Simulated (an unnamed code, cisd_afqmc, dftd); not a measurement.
Reaction: C2H6 (ethane, SMILES CC) → 2 CH3 (SMILES [CH3], doublet) (the C-C bond breaks)
Each species at its own B3LYP-D3(BJ)/def2-TZVP minimum (unnamed code).

Property: bond dissociation energy (enthalpy at 298 K, B3LYP-D3(BJ) rigid-rotor harmonic-oscillator terms), in kJ/mol. Open shells are spin-unrestricted; no spin-orbit coupling. Cores are frozen in correlated methods. Rows without X2C or -DK are non-relativistic. The Monte Carlo rows (phaseless AFQMC, CISD trial, step 0.005/hartree) carry one-sigma bars that omit the constraint's bias. Outlying blocks are dropped, and bars are widened where a walk drifts. Over all cases where full CI ran beside it in this data, AFQMC minus full CI had a median of +0.1 mEh and passed +0.4 mEh in a tenth of the cases. CBS(X,Y): correlation extrapolated as X^-3, Hartree-Fock from the larger set (Q,5: extrapolated as (X+1)exp(-9√X)). A bracket is a step between two methods taken in the basis named. The functionals are non-relativistic, so their misses hold any scalar relativity. '+ core + X2C': CCSD(T) terms for core correlation (cc-pwCVTZ) and scalar relativity (cc-pVTZ-DK).

From measured enthalpies of formation at 298 K: 90.0 kcal/mol (Active Thermochemical Tables 1.112 (ions: stationary electron), as tabulated in the package chemicals). The calculations leave out spin-orbit terms.

```tsv
level	program	bond dissociation energy (kJ/mol)	error against that value
HF/cc-pV5Z	unnamed code	244.0	-132.8
PBE0-D3(BJ)/def2-TZVPD	unnamed code + dftd3	372.5	-4.3
PBE0/def2-TZVPD	unnamed code	369.0	-7.8
CAM-B3LYP-D4/def2-TZVPD	unnamed code + dftd4	366.3	-10.5
wB97M-V/def2-TZVPD	unnamed code	380.8	4.0
MP2/cc-pVTZ	unnamed code	386.2	9.4
MP2/cc-pV5Z	unnamed code	391.9	15.1
MP2/CBS(cc-pVTZ,cc-pVQZ)	unnamed code	393.9	17.1
CCSD/cc-pVTZ	unnamed code	359.7	-17.1
CCSD/CBS(cc-pVQZ,cc-pV5Z)	unnamed code	365.2	-11.6
CCSD(T)/cc-pVTZ	unnamed code	370.3	-6.5
CCSDT(Q)/cc-pVDZ	unnamed code	365.4	-11.4
AFQMC/CISD/cc-pVDZ	cisd_afqmc	363.7 ± 1.1	-13.1
CCSD(T)/CBS(cc-pVQZ,cc-pV5Z) + [CCSDT(Q) - CCSD(T)]/cc-pVDZ + core + X2C	unnamed code	377.5	0.7
```
